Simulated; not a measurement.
Geometry (Å), basis def2-TZVPP:
```xyz
2

C      0.00000     0.00000    -0.63123
N      0.00000     0.00000     0.54106
```

Output of a run of the program:

```
Functional definition: HF
integrals: 0.03 GiB planned
393 factors; integrals over basis functions are off by at most 1.3e-3 eV
mean field: 0.08 GiB planned
mean field evaluation 1: about -2487.4189 eV, gradient 5.5e1 eV
mean field evaluation 2: about -2487.4305 eV, gradient 5.5e1 eV
mean field evaluation 4: about -2493.7006 eV, gradient 3.1e0 eV
mean field evaluation 8: about -2493.7478 eV, gradient 5.3e-1 eV
mean field evaluation 16: about -2493.7557 eV, gradient 7.4e-7 eV
mean field evaluation 32: about -2493.7301 eV, gradient 6.2e-1 eV
mean field evaluation 64: about -2491.6129 eV, gradient 3.0e1 eV
mean field evaluation 96: about -2494.0467 eV, gradient 7.2e-5 eV
mean field evaluation 128: about -2494.0467 eV, gradient 5.8e-5 eV
mean field evaluation 160: about -2494.2075 eV, gradient 3.5e-2 eV
mean field evaluation 192: about -2494.0467 eV, gradient 4.3e-3 eV
mean field evaluation 224: about -2486.3472 eV, gradient 1.1e1 eV
mean field evaluation 256: about -2475.2658 eV, gradient 9.5e1 eV
mean field evaluation 288: about -2493.7441 eV, gradient 1.0e-1 eV
mean field -2494.20750773 eV, -91.6604352746 hartree, gradient 3.6e-6 eV, S^2 0.000000; 12 other end points of the search recorded, 0 dependent functions left out; unrestricted orbitals would lower it
determinant -2494.20750773 eV, -91.6604352746 hartree, with singles and doubles -2503.29288226 eV, -91.9943166300 hartree
determinant -2494.04673205 eV, -91.6545268772 hartree, with singles and doubles -2501.41518238 eV, -91.9253124323 hartree
determinant -2493.75566431 eV, -91.6438303350 hartree, with singles and doubles -2504.30952407 eV, -92.0316775277 hartree
mean field evaluation 320: about -2493.7557 eV, gradient 2.5e-4 eV
mean field evaluation 352: about -2497.3404 eV, gradient 1.6e0 eV
mean field evaluation 384: about -2493.0911 eV, gradient 1.1e1 eV
mean field evaluation 416: about -2497.2582 eV, gradient 2.4e0 eV
unrestricted determinant -2497.40559576 eV, -91.7779628418 hartree, S^2 1.6185
2 core orbitals not correlated
reference -2493.75566431 eV, -91.6438303350 hartree; 4, 4 occupied and 56, 56 virtual orbitals, 393 factors
second order -10.73560554 eV of doubles, -0.00000000 eV of singles
coupled cluster: 0.10 GiB planned
cycle   1  -10.36516212 eV  change   -4.2e-1 eV  update   2.8e-2
cycle   2  -10.43030515 eV  change   -6.5e-2 eV  update   7.0e-3
cycle   3  -10.40797841 eV  change    2.2e-2 eV  update   4.7e-3
cycle   4  -10.40694267 eV  change    1.0e-3 eV  update   2.0e-3
cycle   5  -10.40993708 eV  change   -3.0e-3 eV  update   1.4e-3
cycle   6  -10.40924211 eV  change    6.9e-4 eV  update   5.0e-4
cycle   7  -10.41043109 eV  change   -1.2e-3 eV  update   2.2e-4
cycle   8  -10.41129270 eV  change   -8.6e-4 eV  update   1.1e-4
cycle   9  -10.41161894 eV  change   -3.3e-4 eV  update   4.4e-5
cycle  10  -10.41172348 eV  change   -1.0e-4 eV  update   1.1e-5
cycle  11  -10.41172638 eV  change   -2.9e-6 eV  update   2.9e-6
coupled cluster: 0.10 GiB planned
perturbative correction -1.10169428 eV, -0.0404865180 hartree
Total energy: -2505.26908497 eV, -92.0669407403 hartree
```

### Question
Write an input that produces this run.

### Answer
This is not unique; one that fits is 
Input:
```yaml
crystal:
  periodic: [false, false, false]
  atoms:
    - {symbol: C, position_ang: [-0.00000000, -0.00000000, -0.63123354]}
    - {symbol: N, position_ang: [0.00000000, 0.00000000, 0.54105732]}
basis:
  gaussian:
    orbitals: def2-TZVPP
total_charge: 1
magnetization: {spin_polarized: false}
correlation: {method: ccsd_t, electrons: outside_noble_gas}
```
